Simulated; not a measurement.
Chalcopyrite CuGaS₂, treated with PBEsol-D3(BJ) (plane waves, PAW).

Run with plane-wave cutoff 520 eV, 10×10×10 k mesh, Fermi–Dirac smearing 0.01 eV, no spin polarisation, scalar-relativistic PAW data made under PBE.

On both sides of the equilibrium volume: at 17.402 Å³/atom the pressure is 2.01 GPa and the direct gap at Γ 1.059 eV; at 18.112 Å³/atom they are -1.80 GPa and 0.849 eV. The fitted bulk modulus is 95.1 GPa.

Work out the volume deformation potential of this gap and its pressure coefficient, in two ways.

a_V = dE_g/d ln V = (0.849 − 1.059)/ln(18.112/17.402) = -5.25 eV. Since dP = −B d ln V, dE_g/dP = −a_V/B = 55 meV/GPa. Straight from the pressures: (1.059 − 0.849)/(2.01 − (-1.80)) = 55 meV/GPa. At this level and over this range the gap at Γ widens under pressure.

Spin–orbit coupling is not included.

Note: the bulk modulus comes from volumes at which shape and atoms were relaxed.
